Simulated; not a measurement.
bcc Li, treated with PBE (plane waves, PAW).

A relaxed, unreconstructed slab of the (100) face has 8 atoms, two equal faces of 11.791 Å² each and an energy of -1636.8135 eV. A bulk cell of 2 atoms with the same orientation and in-plane k mesh has -409.3742 eV. Energies are extrapolated to zero smearing.

Settings: plane-wave cutoff 500 eV, 16×16×1 k mesh (along the axes of the cell as run), Fermi–Dirac smearing 0.1 eV, scalar-relativistic PAW data made under PBE.

Worked out: γ = (E_slab − N E_bulk per atom)/2A = [-1636.8135 − 8 × (-409.3742/2)]/(2 × 11.791) = 0.0290 eV/Å². With 16.022 J/m² per eV/Å² this is 0.46 J/m², or 0.34 eV per surface cell and face.
